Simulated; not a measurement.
Input (SVWN5/def2-TZVPD):

Input:
```yaml
crystal:
  periodic: [false, false, false]
  atoms:
    - {symbol: C, position_ang: [0.01102909, 0.00659034, 0.69372728]}
    - {symbol: C, position_ang: [-0.01102909, -0.00659034, -0.69372728]}
    - {symbol: H, position_ang: [-0.20866404, 0.91610177, 1.25199051]}
    - {symbol: H, position_ang: [0.24863065, -0.89222006, 1.26189918]}
    - {symbol: H, position_ang: [0.21203297, 0.89129169, -1.26921414]}
    - {symbol: H, position_ang: [-0.25199958, -0.91517340, -1.24467556]}
basis:
  gaussian:
    orbitals: def2-TZVPD
hamiltonian:
  xc: {name: SVWN5}
total_charge: 1
magnetization: {spin_polarized: true, initial_magnetization: 1}
output: {forces: true}
```

Output:

```
Functional definition: SVWN5
integrals: 0.02 GiB planned
552 factors; their error is unknown
mean field: 0.29 GiB planned
mean field evaluation 1: about -2098.8009 eV, gradient 4.4e1 eV
mean field evaluation 2: about -2095.1864 eV, gradient 4.9e1 eV
mean field evaluation 4: about -2107.9212 eV, gradient 8.3e-1 eV
mean field evaluation 8: about -2107.8900 eV, gradient 6.8e-3 eV
mean field evaluation 16: about -2107.8900 eV, gradient 2.2e-6 eV
mean field -2107.88996513 eV, -77.4635274393 hartree, gradient 2.2e-6 eV, S^2 0.751731; 0 other end points of the search recorded, 0 dependent functions left out
the calculation of the forces begins
reference -2107.88999472 eV, -77.4635285267 hartree; 8, 7 occupied and 102, 103 virtual orbitals, 552 factors
Total energy: -2107.88999472 eV, -77.4635285267 hartree
Atom 0 at     0.011029     0.006590     0.693727 Å, force    -0.020649    -0.012339    -1.298830 eV/Å
Atom 1 at    -0.011029    -0.006590    -0.693727 Å, force     0.020649     0.012339     1.298830 eV/Å
Atom 2 at    -0.208664     0.916102     1.251991 Å, force    -0.237610     0.392367     0.292065 eV/Å
Atom 3 at     0.248631    -0.892220     1.261899 Å, force     0.246892    -0.386820     0.291765 eV/Å
Atom 4 at     0.212033     0.891292    -1.269214 Å, force     0.239061     0.385841    -0.299481 eV/Å
Atom 5 at    -0.252000    -0.915173    -1.244676 Å, force    -0.248343    -0.391387    -0.284349 eV/Å
Dipole moment:     0.000000     0.000000    -0.000000 e Å
```
